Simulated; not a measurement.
The input, for the program:

```yaml
crystal:
  periodic: [false, false, false]
  atoms:
    - {symbol: Si, position_ang: [0.000090, -0.000062, -0.043737]}
    - {symbol: H, position_ang: [1.415348, 0.014593, 0.409118]}
    - {symbol: H, position_ang: [-0.721058, 1.220018, 0.403029]}
    - {symbol: H, position_ang: [-0.696788, -1.232882, 0.406559]}
basis:
  gaussian: {orbitals: cc-pVTZ}
total_charge: 1
magnetization: {spin_polarized: false, initial_magnetization: 2}
correlation: {method: fic_mrcisd_q, electrons: outside_noble_gas, active_space: {window: {electrons: 6, orbitals: 7}, shells: [{species: H, l: s, shell: 1}, {species: Si, l: s, shell: 3}, {species: Si, l: p, shell: 3}]}}
```

```sh
$ dft run in.yaml --threads 1 --pin off --events-out ev --progress --plain --max-ram 2393MiB
```

Output:

```
929 factors; integrals over basis functions are off by at most 1.7e-7 eV
mean field evaluation 1: about -7895.6225 eV, gradient 9.4e0 eV
mean field evaluation 2: about -7895.6266 eV, gradient 9.4e0 eV
mean field evaluation 4: about -7896.5690 eV, gradient 2.1e0 eV
mean field evaluation 8: about -7896.6690 eV, gradient 3.5e-3 eV
mean field evaluation 16: about -7896.3956 eV, gradient 4.0e-5 eV
mean field evaluation 32: about -7896.3955 eV, gradient 4.6e-2 eV
mean field -7896.66901314 eV, -290.1972336784 hartree, gradient 4.3e-6 eV, S^2 2.000000; 4 other end points of the search recorded, 0 dependent functions left out
reference -7896.66901314 eV, -290.1972336784 hartree; 9, 7 occupied and 67, 69 virtual orbitals, 929 factors
state -7897.92716687 eV, -290.2434699752 hartree
contracted CI cycle   1: correlation 0.00000000 eV, 0.0000000000 hartree, residual 1.17e1 eV
contracted CI cycle   2: correlation -1.88414765 eV, -0.0692411491 hartree, residual 2.69e0 eV
contracted CI cycle   3: correlation -1.98120798 eV, -0.0728080502 hartree, residual 6.53e-1 eV
contracted CI cycle   4: correlation -1.98677920 eV, -0.0730127890 hartree, residual 1.76e-1 eV
contracted CI cycle   5: correlation -1.98714956 eV, -0.0730263993 hartree, residual 4.61e-2 eV
contracted CI cycle   6: correlation -1.98717607 eV, -0.0730273736 hartree, residual 1.25e-2 eV
contracted CI cycle   7: correlation -1.98717802 eV, -0.0730274452 hartree, residual 3.25e-3 eV
contracted CI cycle   8: correlation -1.98717815 eV, -0.0730274500 hartree, residual 9.13e-4 eV
state -7897.92716687 eV, -290.2434699752 hartree; corrected -7899.99984846 eV, -290.3196396186 hartree
Total energy: -7899.99984846 eV, -290.3196396186 hartree
Checks for a lower state left out: starts, orbital_swaps
```

Natural occupations: 1.9656 1.9517 1.0142 0.9927 0.0319 0.0272 0.0168.

For the same geometry and basis UCCSDT(Q) lies 27.9 meV lower.

Ran on 1 thread of Arm Neoverse V1, shared host: 4.7 s wall, 0.24 GiB peak host memory.
